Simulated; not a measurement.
in.yaml

```yaml
crystal:
  periodic: [false, false, false]
  atoms:
    - {symbol: Be, position_ang: [0.000000, 0.000000, 0.000000]}
    - {symbol: Mg, position_ang: [0.000000, 0.000000, 2.713100]}
basis:
  gaussian: {orbitals: aug-cc-pVDZ}
total_charge: -1
magnetization: {spin_polarized: true, initial_magnetization: 3}
correlation: {method: mp2, electrons: outside_noble_gas}
```

```sh
$ dft run in.yaml --threads 1 --pin off --events-out ev --progress --plain --max-ram 2393MiB
```

The program prints:

```
473 factors; integrals over basis functions are off by at most 6.2e-4 eV
mean field evaluation 1: about -5821.8897 eV, gradient 8.4e0 eV
mean field evaluation 2: about -5821.9314 eV, gradient 8.4e0 eV
mean field evaluation 4: about -5826.6928 eV, gradient 4.5e0 eV
mean field evaluation 8: about -5827.3973 eV, gradient 2.8e-1 eV
mean field evaluation 16: about -5827.4747 eV, gradient 8.6e-2 eV
mean field evaluation 32: about -5827.4751 eV, gradient 2.7e-5 eV
mean field evaluation 64: about -5825.8173 eV, gradient 4.7e0 eV
mean field evaluation 96: about -5827.4540 eV, gradient 3.9e-1 eV
mean field evaluation 128: about -5827.4750 eV, gradient 1.1e-2 eV
mean field evaluation 160: about -5827.3799 eV, gradient 1.3e0 eV
mean field evaluation 192: about -5827.4741 eV, gradient 1.1e-1 eV
mean field evaluation 224: about -5827.2576 eV, gradient 1.4e-3 eV
mean field evaluation 256: about -5825.3197 eV, gradient 5.6e0 eV
mean field evaluation 288: about -5827.4297 eV, gradient 5.1e-1 eV
mean field evaluation 320: about -5827.4749 eV, gradient 3.7e-2 eV
mean field -5827.47511306 eV, -214.1557604004 hartree, gradient 7.0e-6 eV, S^2 3.761283; 18 other end points of the search recorded, 0 dependent functions left out
6 core orbitals not correlated: weight in the atoms' cores, before any rotation towards them, 1.000 or more for the frozen orbitals, at most 0.000 for the correlated occupied ones
reference -5827.47511306 eV, -214.1557604004 hartree; 4, 1 occupied and 40, 43 virtual orbitals, 473 factors
second order -1.22111109 eV of doubles, -0.00000000 eV of singles
Total energy: -5828.69622414 eV, -214.2006354051 hartree
```

Ran on 1 thread of Arm Neoverse V1, shared host: 2.5 s wall, 0.05 GiB peak host memory.
